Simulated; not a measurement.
# AlClH3 (charge -1): composite energy at a relaxed geometry in Python

Wanted for AlClH3 (charge -1): a composite energy at a relaxed geometry. SMILES: [AlH3-][Cl].

All numbers are computed with the Python package of the program. The levels of theory stand in the script.

**1. The system**

Bond lengths: Al1–Cl2 2.211 Å, Al1–H3 1.597 Å, Al1–H4 1.597 Å, Al1–H5 1.597 Å. Angles: Cl2–Al1–H3 109.5°, Cl2–Al1–H4 109.5°, Cl2–Al1–H5 109.5°, H3–Al1–H4 109.5°, H3–Al1–H5 109.5°, H4–Al1–H5 109.5°.

No structure file is read: the coordinates are typed or built in the script.

**2. Script**

The input, alclh3.py:

```python
# -*- coding: utf-8 -*-
"""A composite energy for AlClH3(-): DFT geometry, MP2 basis limit, coupled-cluster correction."""

import itertools

import dft as az
from ase.data import atomic_numbers, covalent_radii
import numpy as np

BASIS = "def2-SVP"
XC = "B3LYP"
NET_CHARGE = -1

geometry_ang = [
    ("Al", (-0.1224, 0.0086, -0.0031)),
    ("Cl", (2.0823, -0.1461, 0.0529)),
    ("H", (-0.5417, 1.4987, -0.3963)),
    ("H", (-0.718, -0.3503, 1.4347)),
    ("H", (-0.7002, -1.0109, -1.0883)),
]
alclh3 = az.Crystal.molecule()
for symbol, xyz in geometry_ang:
    alclh3 = alclh3.atom(symbol, xyz)

setup = (
    alclh3.calculation()
    .basis(gaussian=BASIS)  # atom-centred Gaussian functions
    .functional(XC)
    .charge(NET_CHARGE)
)
symbols = [site.symbol for site in alclh3.cartesian_sites]
start = np.array([site.position_ang for site in alclh3.cartesian_sites], dtype=float)
r = setup.relax(force_tolerance=0.01).run().report
end = np.array(r["positions_ang"])
# pairs closer than 1.2 times the sum of covalent radii, before or after
radius = [covalent_radii[atomic_numbers[s]] for s in symbols]
span = lambda where, i, j: np.linalg.norm(where[i] - where[j])
bonded = [(i, j) for i, j in itertools.combinations(range(len(symbols)), 2) if min(span(start, i, j), span(end, i, j)) < 1.2 * (radius[i] + radius[j])]
print("pair        before    after (A)")
for i, j in bonded:
    print(f"{symbols[i]}{i}-{symbols[j]}{j}".ljust(10), f"{span(start, i, j):8.4f} {span(end, i, j):8.4f}")
for first, second in list(itertools.combinations(bonded, 2)):
    shared = set(first) & set(second)
    if shared and symbols[(j := shared.pop())] != "H":
        i, k = sorted((set(first) | set(second)) - {j})
        u, v = end[i] - end[j], end[k] - end[j]
        angle = np.degrees(np.arccos(np.clip(u @ v / np.linalg.norm(u) / np.linalg.norm(v), -1, 1)))
        print(f"final angle {symbols[i]}{i}-{symbols[j]}{j}-{symbols[k]}{k}: {angle:.2f} deg")

minimum = az.Crystal.molecule()
for symbol, place in zip(symbols, end):
    minimum = minimum.atom(symbol, place.tolist())
at_minimum = minimum.calculation().charge(NET_CHARGE)
# MP2 extrapolated to the basis limit, plus the small-basis difference CCSD(T) - MP2
level = lambda method, basis: at_minimum.basis(gaussian=basis).correlation(method).run().report
small, large, cluster = level("mp2", "cc-pVDZ"), level("mp2", "cc-pVTZ"), level("ccsd_t", "cc-pVDZ")
corr = lambda each: (each["free_energy_ev"] - each["reference_energy_ev"]) / 27.211386246
mp2_limit = (27 * corr(large) - 8 * corr(small)) / 19
pieces = {"HF / cc-pVTZ": large["reference_energy_ev"] / 27.211386246, "MP2 correlation, DZ-TZ limit": mp2_limit, "CCSD(T) - MP2 / cc-pVDZ": corr(cluster) - corr(small)}
for name, value in pieces.items():
    print(f"{name:32s} {value:14.6f} Ha")
print(f"{'sum':32s} {sum(pieces.values()):14.6f} Ha")
print("T1 diagnostic", round(cluster["correlation"]["coupled_cluster"]["t1_diagnostic"], 4))
```

**3. The input behind the calls**

The package turns the script's settings into the engine's input (first run):

```yaml
crystal:
  periodic: [false, false, false]
  atoms:
    - { symbol: Al, position_ang: [-0.1224, 0.0086, -0.0031] }
    - { symbol: Cl, position_ang: [2.0823, -0.1461, 0.0529] }
    - { symbol: H, position_ang: [-0.5417, 1.4987, -0.3963] }
    - { symbol: H, position_ang: [-0.718, -0.3503, 1.4347] }
    - { symbol: H, position_ang: [-0.7002, -1.0109, -1.0883] }
basis:
  gaussian:
    orbitals: def2-SVP
hamiltonian:
  xc: b3lyp
total_charge: -1.0
relax:
  f_tol: 0.01
```

**4. Running it**

On the command line:

```
python alclh3.py
```

Log:

```text
pair        before    after (A)
Al0-Cl1      2.2108   2.2463
Al0-H2       1.5971   1.6321
Al0-H3       1.5971   1.6321
Al0-H4       1.5972   1.6321
final angle Cl1-Al0-H2: 108.33 deg
final angle Cl1-Al0-H3: 108.33 deg
final angle Cl1-Al0-H4: 108.33 deg
final angle H2-Al0-H3: 110.59 deg
final angle H2-Al0-H4: 110.59 deg
final angle H3-Al0-H4: 110.59 deg
HF / cc-pVTZ                        -703.292021 Ha
MP2 correlation, DZ-TZ limit          -0.335605 Ha
CCSD(T) - MP2 / cc-pVDZ               -0.038921 Ha
sum                                 -703.666547 Ha
T1 diagnostic 0.0078
```

Run time: 7.8 s. Hardware: 1 thread of Arm Neoverse V1, shared host; peak memory 0.22 GiB.

**5. Path of the relaxation of run 0**

Step by step:

| step | energy from step 1 (eV) | largest force component (eV/Å) |
| --- | --- | --- |
| 1 | 0.0000 | 0.4443 |
| 2 | -0.0297 | 0.1737 |
| 3 | -0.0331 | 0.0334 |
| 4 | -0.0333 | 0.0089 |

Step 1 is the start.

Before: Bond lengths: Al1–Cl2 2.211 Å, Al1–H3 1.597 Å, Al1–H4 1.597 Å, Al1–H5 1.597 Å. Angles: Cl2–Al1–H3 109.5°, Cl2–Al1–H4 109.5°, Cl2–Al1–H5 109.5°, H3–Al1–H4 109.5°, H3–Al1–H5 109.5°, H4–Al1–H5 109.5°.

After: Bond lengths: Al1–Cl2 2.246 Å, Al1–H3 1.632 Å, Al1–H4 1.632 Å, Al1–H5 1.632 Å. Angles: Cl2–Al1–H3 108.3°, Cl2–Al1–H4 108.3°, Cl2–Al1–H5 108.3°, H3–Al1–H4 110.6°, H3–Al1–H5 110.6°, H4–Al1–H5 110.6°.

Run 0 is this relaxation; the runs after it count from 1.

**6. Run by run**

The 3 runs, in the order started:

| run | basis | method | energy (eV) | iterations in all | CPU time (s) |
| --- | --- | --- | --- | --- | --- |
| 1 | cc-pVDZ | mp2 | -19142.7906 | 11 | 0.34 |
| 2 | cc-pVTZ | mp2 | -19145.7901 | 13 | 0.93 |
| 3 | cc-pVDZ | ccsd_t | -19143.8497 | 16 | 0.62 |

**7. What came out**

```
        quantity           value
   T1 diagnostic          0.0078
composite energy  -703.666547 Ha
   runs compared               3
```

In words: All 3 runs converged (11 to 16 cycles). A T1 diagnostic under about 0.02 supports a single-reference treatment, as here. Run 0: After 3 moves the largest shift is 0.044 Å. Reading the output:
- The sum leaves out core correlation, relativity, the Hartree-Fock basis error and zero-point energy; a DZ-TZ extrapolation is rough.
- b3lyp holds the VWN-RPA fit, as in Gaussian; the form of ORCA and Turbomole is b3lyp5.
- Inner cores stay frozen, so this is valence correlation.
- For Al to Cl the sets with a tight d function, cc-pV(X+d)Z, are usual.
- An extrapolation from small basis sets is rough.
- Anions want diffuse functions, which this basis lacks.
